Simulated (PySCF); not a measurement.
Gas-phase reaction: 4 Al + O2 → 2 Al2O

Method: PySCF energies plus ideal-gas RRHO corrections (1 bar). 'Table' is the NASA 1993 thermochemical table (part measured, part estimated). After a fit of one offset per element over all species, the range-separated, M06-2X, PBE0/def2-QZVP and CCSD(T)/def2-TZVPP enthalpies, where run, lie to one side of the table for Al2O (-34 kJ/mol): a fault of the table's entry, another state or a shared error of the levels is possible; this was not checked at source. † marks an energy on the PBE0/def2-TZVP geometry and frequencies; other levels use their own. MP2 and CCSD(T) freeze the core. Open shells (unrestricted): Al (multiplicity 2), O2 (multiplicity 3); the rest are closed-shell singlets. Spin-orbit splitting is ignored; it lowers the true energy and changes the entropy of Al. MP2 isn't extrapolated to the basis-set limit. CCSD(T) isn't extrapolated to the basis-set limit. The table's entry may be an old estimate for Al2O (not checked at source).

| level | ΔH°(298 K), kJ |
|---|---|
| table | -1609.2 |
| CCSD(T)/def2-TZVPP† | -1578.4 |
| M06-2X/def2-TZVP† | … |
| MP2/def2-SVP† | -1556.6 |
| PBE/def2-SVP | … |
| PBE0/def2-TZVP | -1517.3 |
| LDA/def2-TZVP† | … |

Fill in the missing entries.


- M06-2X/def2-TZVP†, ΔH°(298 K), kJ: -1650.9
- PBE/def2-SVP, ΔH°(298 K), kJ: -1494.3
- LDA/def2-TZVP†, ΔH°(298 K), kJ: -1669.9
